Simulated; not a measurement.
# Reading a saddle point

A first-order saddle point of SiNH₆Cl, singlet, PBE0-D4/def2-TZVP, with one imaginary mode of 131i cm⁻¹:

Si1  (-0.215, -0.060, -0.910)
N2  (0.023, -0.419, 0.903)
H3  (-1.267, 0.945, -1.112)
H4  (1.078, 0.013, -1.604)
H5  (-0.819, -1.380, -1.291)
H6  (0.461, 0.538, 1.166)
Cl7  (0.928, 2.143, 0.366)
H8  (0.659, -1.191, 1.082)
H9  (-0.847, -0.588, 1.399)
(Å)

Basis: def2-TZVPP and def2-QZVPP; cores frozen in the correlated methods. Extrapolation: Hartree–Fock as exp(−7.88 √X), correlation as X^−2.97.

Problem. Which contacts change along the imaginary mode, and what lies on either side? (A judgement: the text doesn't fix the answer.)

Solution. Computed: The step is SiNH₅ ([NH2][SiH3]) + HCl → SiH₃Cl ([SiH3][Cl]) + NH₃, with the molecules in contact on both sides. Shortening one way: Si1–Cl7, N2–H6; lengthening the same way: Si1–N2, H6–Cl7.
```
   pair  one side (Å)  saddle (Å)  other side (Å)
Si1–Cl7          3.99        2.79            2.07
  N2–H6          1.75        1.08            1.01
 Si1–N2          1.75        1.86            3.00
 H6–Cl7          1.33        1.85            3.30
```

Problem. Which side is lower, and how far does the saddle lie above each? (An estimate is asked for; the value comes from the calculation.)

Solution. The calculation gives: The side with Si1–Cl7, N2–H6 short is lower by 38.4 kJ/mol; the saddle lies 68.7 kJ/mol above it and 30.3 kJ/mol above the other (CCSD(T) at an estimated basis limit (MP2 extrapolated from triple and quadruple zeta, plus CCSD(T) − MP2 in triple zeta); electronic energies).

The T1 diagnostic stays at or below 0.010.

Hydrogen chloride, the by-product of chloride precursors, can attack films and sites by steps of this kind.

Labels in which every atom is bracketed show which atoms are joined, not bond orders.

For scale, one of the runs: CCSD(T)/def2-TZVPP, 199 basis functions, launched by `dft run in.yaml --threads 2 --pin off --events-out ev --progress --plain --max-ram 4352MiB`. Hardware: 2 CPU threads of an Arm Neoverse V1, shared host. Wall time 61 s; peak host memory 2.2 GiB.
